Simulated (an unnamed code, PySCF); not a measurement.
Gas-phase reaction (SMILES): CCO -> [CH2]C + [OH] (HO); the C-O bond at the site shown breaks (other sites are not compared here).

Geometries: B3LYP-D3(BJ)/def2-TZVP minima from the unnamed code, one conformer each, not searched for the lowest. Valence correlation only, unless marked. Open shells are spin-unrestricted. No spin-orbit coupling. No relativistic terms. Basis-set limits of correlation are two-point, X^-3; Hartree-Fock from the larger set. The bracket is a focal-point correction in the basis named. Thermal terms are rigid-rotor harmonic-oscillator values from B3LYP-D3(BJ) frequencies (PySCF) at 298.15 K and 1 atm. 1 Eh = 627.5095 kcal/mol.

```
species    E, RI-MP2/CBS(aug-cc-pVTZ,aug-cc-pVQZ)+[CCSD(T)-MP2]/aug-cc-pVTZ (unnamed code) (Eh)  E, wB97M-V/def2-TZVPD (unnamed code) (Eh)  H - E (Eh)
---------  ------------------------------------------------------------------------------  -----------------------------------  ----------
CCO                                                                            -154.88074                           -155.02601     0.08491
[CH2]C                                                                          -79.04414                            -79.12534     0.06403
[OH] (HO)                                                                       -75.67691                            -75.74240     0.01169
```

Work out ΔE and ΔH at 298.15 K at the first level, then ΔH at the second.


1. ΔE = [(-79.04414) + (-75.67691)] - [(-154.88074)] = 0.15969 Eh = 100.2 kcal/mol at RI-MP2/CBS(aug-cc-pVTZ,aug-cc-pVQZ)+[CCSD(T)-MP2]/aug-cc-pVTZ.
2. The terms H - E add up to -0.00919 Eh, so ΔH = (0.15969 + (-0.00919))×627.5095 = 94.4 kcal/mol.
3. At wB97M-V/def2-TZVPD the same steps give ΔE = 99.3 and ΔH = 93.5 kcal/mol, a shift of -0.9 from the first level.
4. Tabulated enthalpies of formation (CCO -56.1 kcal/mol, ATcT 1.112; [CH2]C 28.9 kcal/mol, G2/97 table; [OH] (HO) 9.4 kcal/mol, G2/97 table) give ΔH = 94.4, so the differences from these tables are +0.0 and -0.9 kcal/mol; the tables hold anharmonic motion, scalar relativity, spin-orbit effects, and any other conformers, which both levels lack, and core correlation, which the frozen-core level lacks. The G2/97 values are older, and later work lowered that of OH by several tenths of a kcal/mol, so these differences don't show which level is closer to experiment.
